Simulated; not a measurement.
Program: an electronic-structure code.

Input file:

```yaml
crystal:
  periodic: [false, false, false]
  atoms:
    - { symbol: C, position_ang: [0.158458, 1.062335, 1.853445] }
    - { symbol: C, position_ang: [-0.180954, 0.26908, 0.870077] }
    - { symbol: C, position_ang: [-0.516695, -0.517908, -0.125275] }
    - { symbol: C, position_ang: [0.11537, -0.448988, -1.48059] }
    - { symbol: Cl, position_ang: [0.974342, -2.001638, -1.889456] }
    - { symbol: H, position_ang: [0.94581, 0.783129, 2.562858] }
    - { symbol: H, position_ang: [-0.334373, 2.02953, 2.004237] }
    - { symbol: H, position_ang: [-1.298505, -1.274093, 0.020241] }
    - { symbol: H, position_ang: [-0.636998, -0.309676, -2.269378] }
    - { symbol: H, position_ang: [0.856545, 0.357129, -1.54326] }
magnetization:
  spin_polarized: true
basis:
  gaussian: { orbitals: def2-SVP }
hamiltonian:
  xc: b3lyp
  dispersion: d4
neb:
  order_check: false
  images: 0
  f_tol: 0.03
  max_iterations: 8
  optimiser: fire
  climbing: true
  final_atoms:
    - { symbol: C, position_ang: [0.03446673, 1.08072991, 1.56896228] }
    - { symbol: C, position_ang: [0.05339014, 0.73208677, 0.27148662] }
    - { symbol: C, position_ang: [-0.03042642, -0.63901569, -0.20698776] }
    - { symbol: C, position_ang: [-0.00897531, -0.95716653, -1.51117204] }
    - { symbol: Cl, position_ang: [-0.10896827, -2.58636905, -2.09702675] }
    - { symbol: H, position_ang: [-0.0489844, 0.32835042, 2.35988427] }
    - { symbol: H, position_ang: [0.10230784, 2.12559331, 1.88027288] }
    - { symbol: H, position_ang: [-0.11713207, -1.43750128, 0.5373957] }
    - { symbol: H, position_ang: [0.06863924, -0.21114076, -2.30631237] }
    - { symbol: H, position_ang: [0.13868251, 1.51333289, -0.49360382] }
  initial_path:
    images:
      - { positions_ang: [[0.158458, 1.062335, 1.853445], [-0.180954, 0.26908, 0.870077], [-0.516695, -0.517908, -0.125275], [0.11537, -0.448988, -1.48059], [0.974342, -2.001638, -1.889456], [0.94581, 0.783129, 2.562858], [-0.334373, 2.02953, 2.004237], [-1.298505, -1.274093, 0.020241], [-0.636998, -0.309676, -2.269378], [0.856545, 0.357129, -1.54326]] }
      - { positions_ang: [[0.18594501, 1.05212646, 1.8140828], [-0.15978449, 0.27440507, 0.82655664], [-0.49631045, -0.51429991, -0.16841639], [0.18289456, -0.47246564, -1.5123324], [0.9379071, -2.05529191, -1.90500819], [0.97700889, 0.8129951, 2.49652696], [-0.34432598, 2.00931383, 1.97852095], [-1.26854707, -1.24526775, -0.02025972], [-0.58123479, -0.28921193, -2.28531128], [0.64944722, 0.37659669, -1.22146038]] }
      - { positions_ang: [[0.21343202, 1.04191793, 1.7747206], [-0.13861498, 0.27973014, 0.78303629], [-0.4759259, -0.51069183, -0.21155778], [0.25041912, -0.49594329, -1.5440748], [0.90147221, -2.10894582, -1.92056038], [1.00820777, 0.8428612, 2.43019593], [-0.35427897, 1.98909766, 1.9528049], [-1.23858914, -1.2164425, -0.06076044], [-0.52547158, -0.26874786, -2.30124455], [0.44234945, 0.39606437, -0.89966076]] }
      - { positions_ang: [[0.24091903, 1.03170939, 1.7353584], [-0.11744547, 0.28505521, 0.73951593], [-0.45554135, -0.50708374, -0.25469917], [0.31794368, -0.51942093, -1.5758172], [0.86503731, -2.16259973, -1.93611257], [1.03940666, 0.8727273, 2.36386489], [-0.36423195, 1.96888149, 1.92708885], [-1.20863121, -1.18761725, -0.10126115], [-0.46970836, -0.24828379, -2.31717783], [0.23525167, 0.41553206, -0.57786114]] }
      - { positions_ang: [[0.17210159, 1.04804956, 1.67989303], [-0.06050027, 0.43406573, 0.58350616], [-0.31383637, -0.55106106, -0.23879537], [0.20897069, -0.66533613, -1.55426881], [0.54036878, -2.30385617, -1.98975063], [0.67660964, 0.69126834, 2.36253802], [-0.20871869, 2.02111876, 1.91148352], [-0.84479817, -1.27091193, 0.11162446], [-0.29025916, -0.23590278, -2.31355601], [0.20306195, 0.78146567, -0.54977537]] }
      - { positions_ang: [[0.10328416, 1.06438973, 1.62442766], [-0.00355506, 0.58307625, 0.42749639], [-0.1721314, -0.59503837, -0.22289156], [0.09999769, -0.81125133, -1.53272043], [0.21570026, -2.44511261, -2.04338869], [0.31381262, 0.50980938, 2.36121114], [-0.05320542, 2.07335604, 1.8958782], [-0.48096512, -1.3542066, 0.32451008], [-0.11080996, -0.22352177, -2.30993419], [0.17087223, 1.14739928, -0.52168959]] }
      - { positions_ang: [[0.03446673, 1.08072991, 1.56896228], [0.05339014, 0.73208677, 0.27148662], [-0.03042642, -0.63901569, -0.20698776], [-0.00897531, -0.95716653, -1.51117204], [-0.10896827, -2.58636905, -2.09702675], [-0.0489844, 0.32835042, 2.35988427], [0.10230784, 2.12559331, 1.88027288], [-0.11713207, -1.43750128, 0.5373957], [0.06863924, -0.21114076, -2.30631237], [0.13868251, 1.51333289, -0.49360382]] }
```

Launched with:

```bash
$ dft run input.yaml --threads 2 --pin off --max-ram 3072MiB --backend cpu --events-out ev --progress --plain --runs-dir out
```

**Question.** What does the program answer?

**Answer.** The input was rejected before any iteration.

```
Error: 2 input errors — fix all and re-run
  1. invalid value for `neb.images`: must be ≥ 1; got 0
  2. invalid value for `neb.initial_path`: its number of entries is 7 where neb.images is 0 — a listed band holds both endpoints and every movable image in path order, neb.images + 2 = 2 entries, and is never re-spaced: set neb.images to 5, or list 2 entries
```

Timing: the B3LYP-D4/def2-SVP path search behind this (10 atoms in its input) lasted 0.03 s of wall time on 2 threads of Intel Xeon Platinum 8259CL (Skylake/Cascade Lake). The host was shared, and the program was a development build.
